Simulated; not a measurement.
## Reading a saddle point

A first-order saddle point of CH7FSi, closed shell, PBE0-D4/def2-TZVP, with one imaginary mode of 1083i cm⁻¹:

```csv
atom,x (Å),y (Å),z (Å)
Si1,-0.3722,0.0674,-0.5683
F2,1.4826,0.6614,-0.8668
H3,-0.2828,-0.6320,-1.8680
H4,-1.8379,0.3610,-0.4363
C5,0.0916,-0.8115,0.9999
H6,0.6576,1.5340,-0.7047
H7,-0.2624,1.7687,-0.5435
H8,0.1139,-0.1030,1.8322
H9,-0.6629,-1.5670,1.2316
H10,1.0726,-1.2790,0.9238
```

Computed with an electronic-structure code (basis: def2-TZVPP and def2-QZVPP); correlated methods freeze the cores. Extrapolation: Hartree–Fock as exp(−7.88 √X), correlation as X^−2.97.

(1) Which contacts change along the imaginary mode, and what lies on either side? (A judgement: the text doesn't fix the answer.)

(2) Which side is lower, and how far does the saddle lie above each? (To be estimated.)

T1 diagnostic: at most 0.013.

## Answers

(1) Computed: The step is CH₅FSi ([CH3][SiH2][F]) + H₂ → CH₆Si ([CH3][SiH3]) + HF, with the molecules in contact on both sides. Shortening one way: Si1–H7, F2–H6; lengthening the same way: Si1–F2, H6–H7.
```json
{"pair": "Si1–H7", "one side (Å)": "4.28", "saddle (Å)": "1.70", "other side (Å)": "1.50"}
{"pair": "F2–H6", "one side (Å)": "2.64", "saddle (Å)": "1.21", "other side (Å)": "0.93"}
{"pair": "Si1–F2", "one side (Å)": "1.61", "saddle (Å)": "1.97", "other side (Å)": "3.50"}
{"pair": "H6–H7", "one side (Å)": "0.75", "saddle (Å)": "0.96", "other side (Å)": "1.70"}
```

(2) By the calculation: The side with Si1–F2, H6–H7 short is lower by 109.7 kJ/mol; the saddle lies 255.1 kJ/mol above it and 145.4 kJ/mol above the other (CCSD(T) at an estimated basis limit (MP2 extrapolated from triple and quadruple zeta, plus CCSD(T) − MP2 in triple zeta); electronic energies).

Labels in which every atom is bracketed show which atoms are joined, not bond orders.

For scale, one of the runs: CCSD(T)/def2-TZVPP, 202 basis functions, launched by `dft run in.yaml --threads 2 --pin off --events-out ev --progress --plain --max-ram 4352MiB`. Time: 51 s of wall clock on 2 CPU threads; the host was shared. Peak host memory: 2.5 GiB.
